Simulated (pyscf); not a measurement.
**Four-centre exchange: H₃C–SiH₂–CH₃ + hydrogen (H₂) -> H₃C–SiH₂–CH₃ + hydrogen (H₂)**

Gas phase, singlet surface, charge 0. Bonds broken: C1–H4, H12–H13. Bonds formed: C1–H12, H4–H13. Single points on ωB97X-D3(BJ)/def2-SVP structures (PySCF, gas phase).

Transition state (Å):

```xyz
13

C      0.1970    -0.3764    -0.5415
Si    -0.5221     1.1746     0.2262
C     -2.1832     0.7787     1.0127
H      0.8834    -0.5620     0.9027
H     -0.5633    -0.6648    -1.3112
H      0.9733    -1.1317    -0.5986
H      0.3966     1.7957     1.2202
H     -0.7665     2.1451    -0.8876
H     -2.8560     0.2874     0.2912
H     -2.0554     0.1049     1.8749
H     -2.6783     1.6998     1.3616
H      1.6122     0.2686    -0.1240
H      1.7596    -0.0485     0.8283
```

One imaginary mode, 2199i cm⁻¹; descent along it reached the two sides named.

```json
[
 {"bond": "C1–H4", "change": "breaks", "reactant side (Å)": "1.102", "saddle": "1.610", "product side": "3.8"},
 {"bond": "H12–H13", "change": "breaks", "reactant side (Å)": "0.760", "saddle": "1.014", "product side": "2.8"},
 {"bond": "C1–H12", "change": "forms", "reactant side (Å)": "4.0", "saddle": "1.610", "product side": "1.102"},
 {"bond": "H4–H13", "change": "forms", "reactant side (Å)": "2.8", "saddle": "1.018", "product side": "0.760"}
]
```

Electronic energies relative to the separated reactants (eV):

```tsv
level	barrier	reaction energy	reverse barrier
ωB97X-D3(BJ)/def2-TZVP	5.01	0.00	5.01
PBE/def2-TZVP	4.51	0.00	4.51
r²SCAN/def2-TZVP	4.75	0.00	4.75
B3LYP-D3(BJ)/def2-TZVP	4.85	0.00	4.85
PBE0-D3(BJ)/def2-TZVP	4.75	0.00	4.75
M06-2X/def2-TZVP	5.06	0.00	5.06
ωB97M-D3(BJ)/def2-TZVP	4.86	0.00	4.86
HF/def2-TZVP	6.17	0.00	6.17
```

With ωB97M-D3(BJ)/def2-TZVP energies and thermal terms (ideal gas, 1 atm, RRHO with modes under 100 cm⁻¹ raised to 100, one conformer, R ln 2 for chiral ones without a mode under 150 cm⁻¹), in eV:

```csv
T (K),ΔH‡,ΔG‡,ΔH,ΔG
298,4.79,5.16,0.00,0.00
600,4.75,5.55,0.00,0.00
900,4.76,5.95,0.00,0.00
1200,4.78,6.34,0.00,0.00
```

The same reactants have a lower exit, to CH₄ + H₃C–SiH₃ (barrier +3.06 eV at ωB97M-D3(BJ)/def2-TZVP, against +4.86 eV here). One saddle was located; it need not be the lowest between these sides.
